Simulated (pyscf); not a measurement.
SiH₄ (SMILES [SiH4]) + Br• (SMILES [Br]) → H₃Si–Br (SMILES [SiH3]Br) + H• (SMILES [H]) (substitution at Si; doublet surface; H–Si broken, Br–Si formed). PySCF, gas phase, ωB97X-D3(BJ)/def2-SVP geometries. Correlated levels are frozen-core, on RHF or UHF. ΔMP2 is the change of the MP2 total energy from the triple- to the quadruple-zeta basis. Rate constants from transition-state theory, CCSD(T)/def2-TZVPP + ΔMP2(QZVPP) energies (ideal gas, 1 atm, RRHO with modes under 100 cm⁻¹ raised to 100, one conformer, R ln 2 for rigid chiral ones; no tunnelling), k in cm³ molecule⁻¹ s⁻¹.

```
T (K)  1000/T  log10 k
-----  ------  -------
298     3.354   -17.01
600     1.667   -13.38
900     1.111   -12.05
1200    0.833        ?
```

### Question
Fit an Arrhenius line to the three values, give the activation energy, and predict k at 1200 K.

### Answer
Least squares gives log10 k = -9.66 − 2.20 × 1000/T, so Ea = 2.20 × ln 10 × 1.987 = 10.1 kcal/mol, against an electronic barrier of 10.6. At 1200 K the line gives -11.49; the computed value is -11.31 (ΔG‡ = 32.5 kcal/mol), a factor 1.5 over the line, since the plot is curved. This is the saddle that the search found; another between the same sides may lie lower. The angle at the attacked Si is 146°. The CCSD(T) − MP2 part came from the unnamed code, without density fitting, on the same reference. The frozen core leaves the outer d or s,p core shells of the metals and heavy elements correlated in the MP2 and CC values, and def2-TZVPP describes them poorly, which can shift differences by a few kcal/mol. Left out: orbital degeneracy and the spin-orbit lowering of Br, which is large for Br, Se, Te and I. Elements up to Kr have no core potential and no relativistic terms here.
